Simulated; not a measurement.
A nudged elastic band was laid between two geometries of CH6Al2 (9 atoms, charge 0, multiplicity 1).

The calculation used RKS PBE0-D4/def2-mTZVP.

```json
{"movable images": "5", "climbing image": "yes", "spring": "5.0 eV/Å²", "optimiser": "quadratic models (default)", "start path": "IDPP", "force threshold": "0.05 eV/Å", "iteration limit": "60", "end points": "relaxed"}
```

First end point:

```xyz
9
Properties=species:S:1:pos:R:3
Al -0.769 0.901 -1.195
C 0.685 0.065 -0.220
Al 0.254 -0.967 1.365
H -1.528 0.099 -2.342
H -1.236 2.377 -0.826
H 1.200 -0.608 -0.917
H 1.370 0.865 0.087
H -0.048 -2.526 1.246
H 0.161 -0.252 2.784
```

Last end point:

```xyz
9
Properties=species:S:1:pos:R:3
Al -0.768 0.913 -1.187
C 0.683 0.050 -0.230
Al 0.253 -0.967 1.365
H -1.546 0.129 -2.334
H -1.211 2.393 -0.803
H 1.172 -0.636 -0.933
H 1.390 0.836 0.064
H 0.226 -0.252 2.787
H -0.111 -2.513 1.253
```

Problem. Which bonds break or form, and what moves?

Solution. No bond is made or broken. The dihedral Al1–C2–Al3–H8 goes from 90 to -89°. The two ends are copies of one structure, up to a mirror image or an exchange of like atoms.

Problem. Give the energies along the band, and the barrier.

Solution. The run converged. The highest image is number 3 of 0 to 6, 0.056 eV above the ends, which have the same energy within 2 meV. A vibrational analysis at the climbing image gives one clearly imaginary mode, 93i cm⁻¹: a first-order saddle point.

```
image  path coordinate (Å)  energy (eV)  dihedral Al1–C2–Al3–H8 (°)
    0                 0.00        0.000                          90
    1                 0.91        0.014                         120
    2                 1.82        0.042                         151
    3                 2.73        0.056                        -180
    4                 3.65        0.041                        -150
    5                 4.56        0.013                        -119
    6                 5.48        0.000                         -89
```

Problem. What is the geometry of the highest image?

Solution. 
```xyz
9
Properties=species:S:1:pos:R:3:forces:R:3
Al -0.665 1.174 -0.948 0.01 0.02 -0.04
C 0.622 -0.183 -0.461 0.03 -0.04 0.03
Al 0.209 -1.015 1.259 0.02 -0.01 -0.01
H -1.975 0.777 -1.763 0.00 0.00 0.01
H -0.455 2.682 -0.481 0.00 0.00 0.01
H 0.670 -0.996 -1.199 -0.01 0.02 0.00
H 1.643 0.217 -0.380 -0.02 0.01 -0.01
H 1.121 -2.158 1.885 -0.01 0.00 0.00
H -1.082 -0.544 2.070 -0.01 0.01 0.00
```

Problem. What are the harmonic wavenumbers there?

Solution. 93i, 102, 143, 373, 450, 486, 543, 663, 690, 709, 778, 812, 877, 932, 1388, 1909, 1921, 1924, 1929, 3024, 3074 cm⁻¹.

The band took 7 iterations and of the order of 90 core-seconds.

Run time: 88 s on 1 CPU thread of a shared host.
